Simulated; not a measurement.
in.yaml

```yaml
crystal:
  periodic: [false, false, false]
  atoms:
    - {symbol: Cl, position_ang: [-0.000014, -0.113063, 2.550215]}
    - {symbol: Al, position_ang: [-0.000035, 0.083591, 0.493350]}
    - {symbol: N, position_ang: [-0.000020, -0.291960, -1.121218]}
    - {symbol: H, position_ang: [0.000069, 0.321432, -1.922346]}
basis:
  gaussian: {orbitals: cc-pVDZ}
total_charge: 1
magnetization: {spin_polarized: false, initial_magnetization: 1}
correlation: {method: ccsdtqp, electrons: valence}
scf: {omitted_lower_state_checks: [cluster_reference]}
```

```sh
$ dft run in.yaml --threads 1 --pin off --events-out ev --progress --plain --max-ram 2393MiB
```

How does this run end?

Refused. The input was made wrong on purpose (a method name that the input doesn't accept), so the run isn't a sound calculation of what was asked.
```
Error: YAML parse error: error: line 12 column 23: unknown variant `ccsdtqp`, expected one of mp2, rpa, ccsd, ccsd_t, bccd, bccd_t, ccsdt, ccsdt_q, ccsdt_q_b, ccsdtq, fci, sc_nevpt2, fic_nevpt4_sd, fic_mrcisd_q, fic_mrcisd_q_relaxed
  --> <input>:12:23
   |
10 | total_charge: 1
11 | magnetization: {spin_polarized: false, initial_magnetization: 1}
12 | correlation: {method: ccsdtqp, electrons: valence}
   |                       ^ unknown variant `ccsdtqp`, expected one of mp2, rpa, ccsd, ccsd_t, bccd, bccd_t, ccsdt, ccsdt_q, ccsdt_q_b, ccsdtq, fci, sc_nevpt2, fic_nevpt4_sd, fic_mrcisd_q, fic_mrcisd_q_relaxed
13 | scf: {omitted_lower_state_checks: [cluster_reference]}
   |
```

The CCSD(T)/cc-pVDZ run behind this (4 atoms in its input) lasted 0.03 s of wall time on one thread of Arm Neoverse V2. The host was shared with other jobs. The program was a development build.
